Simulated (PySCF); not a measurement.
**Worked example for tetrahydrofuran-2-carbaldehyde: homolysis of bond C2–C3**

Structure: `O=C[C@@H]1CCCO1` (C5H8O2). Non-hydrogen atoms are numbered in `[O:1]=[CH:2][C@@H:3]1[CH2:4][CH2:5][CH2:6][O:7]1`. These are map numbers, not IUPAC locants.

Energies: M06-2X/def2-TZVP (PySCF, density fitting, integration grid level 3) on PBE0-D3(BJ)/def2-SVP structures. Thermal corrections: GFN2-xTB frequencies, unscaled, ideal gas at 298.15 K and 1 bar, quasi-RRHO entropy. These were taken at the GFN2-xTB minima.

Step: `O=C[C@@H]1CCCO1` → `[CH]=O` + `[CH]1CCCO1`.

```csv
species,charge,multiplicity,E / Eh
O=C[C@@H]1CCCO1,0,1,-345.755771
[CH]=O,0,2,-113.850142
[CH]1CCCO1,0,2,-231.773444
```

Thermal terms, products less reactant: Δ(H − E) = -17.63 kJ/mol, Δ(G − E) = -71.82 kJ/mol. 1 Eh = 2625.50 kJ/mol.

Q: What are ΔE, ΔH and ΔG of this step?

A: ΔE = 0.132185 Eh = 347.05 kJ/mol; ΔH = 329.4 kJ/mol; ΔG = 275.2 kJ/mol, all in the gas phase at 298.15 K and 1 bar. The digits show the arithmetic; the method itself can be off by 10 kJ/mol or more.

Cost: 4 timed runs behind this (inputs of 3 to 15 atoms) took 2.3 s to 20 min of wall time each, on one thread of Arm Neoverse V1. The hosts were shared with other jobs.
